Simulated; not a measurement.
in.yaml

```yaml
crystal:
  periodic: [false, false, false]
  atoms:
    - {symbol: Ge, position_ang: [0.000000, 0.000000, 0.000000]}
    - {symbol: Al, position_ang: [0.000000, 0.000000, 4.216000]}
basis:
  gaussian: {orbitals: cc-pVDZ}
total_charge: 1
magnetization: {spin_polarized: false}
correlation: {method: ccsdt_q, electrons: valence}
scf: {omitted_lower_state_checks: [cluster_reference]}
output: {forces: true}
```

```sh
$ dft run in.yaml --threads 1 --pin off --events-out ev --progress --plain --max-ram 2393MiB
```

Output:

```
these checks for a lower state are left out or cut short: cluster_reference
834 factors; integrals over basis functions are off by at most 9.2e-8 eV
mean field evaluation 1: about -63046.7137 eV, gradient 5.1e0 eV
mean field evaluation 2: about -63046.7182 eV, gradient 5.1e0 eV
mean field evaluation 4: about -63046.8675 eV, gradient 3.9e-1 eV
mean field evaluation 8: about -63046.8692 eV, gradient 5.0e-4 eV
mean field evaluation 16: about -63045.7149 eV, gradient 4.3e0 eV
mean field evaluation 32: about -63045.9559 eV, gradient 7.4e-6 eV
mean field evaluation 64: about -63045.9558 eV, gradient 5.4e-2 eV
mean field -63046.86924298 eV, -2316.9297099766 hartree, gradient 6.2e-6 eV, S^2 0.000000; 10 other end points of the search recorded, 0 dependent functions left out; unrestricted orbitals would lower it
14 core orbitals not correlated: weight in the atoms' cores, before any rotation towards them, 1.000 or more for the frozen orbitals, at most 0.000 for the correlated occupied ones
reference -63046.86924298 eV, -2316.9297099766 hartree; 8, 8 occupied and 23, 23 virtual orbitals, 834 factors
second order -2.54963085 eV of doubles, -0.00000000 eV of singles
cycle   1  -3.11559674 eV  change   -5.7e-1 eV  update   9.9e-2
cycle   2  -3.47040588 eV  change   -3.5e-1 eV  update   5.3e-2
cycle   3  -3.59838305 eV  change   -1.3e-1 eV  update   3.7e-2
...
cycle  16  -3.64069320 eV  change    2.5e-5 eV  update   5.1e-5
cycle  17  -3.64064143 eV  change    5.2e-5 eV  update   2.8e-5
cycle  18  -3.64062434 eV  change    1.7e-5 eV  update   1.2e-5
cycle  19  -3.64063647 eV  change   -1.2e-5 eV  update   5.4e-6
cycle  20  -3.64064451 eV  change   -8.0e-6 eV  update   3.2e-6
cycle  21  -3.64064615 eV  change   -1.6e-6 eV  update   1.7e-6
cycle  22  -3.64064585 eV  change    3.0e-7 eV  update   1.2e-6
cycle  23  -3.64064473 eV  change    1.1e-6 eV  update   6.7e-7
cycle  24  -3.64064431 eV  change    4.2e-7 eV  update   4.1e-7
cycle  25  -3.64064449 eV  change   -1.8e-7 eV  update   2.6e-7
perturbative correction -0.01230509 eV, -0.0004522038 hartree
the calculation of the forces begins
Total energy: -63050.52219255 eV, -2317.0639533975 hartree
Atom 0 at     0.000000     0.000000     0.000000 Å, force     0.000000     0.000000     0.587739 eV/Å
Atom 1 at     0.000000     0.000000     4.216000 Å, force    -0.000000     0.000000    -0.587739 eV/Å
Dipole moment:    -0.000000    -0.000000     1.535577 e Å
Checks for a lower state left out: cluster_reference
```

Forces (eV/Å):
```
Ge   0.000  0.000  0.588
Al   0.000  0.000 -0.588
```

Ran on 1 thread of Arm Neoverse V1, shared host: 93 s wall, 0.49 GiB peak host memory.
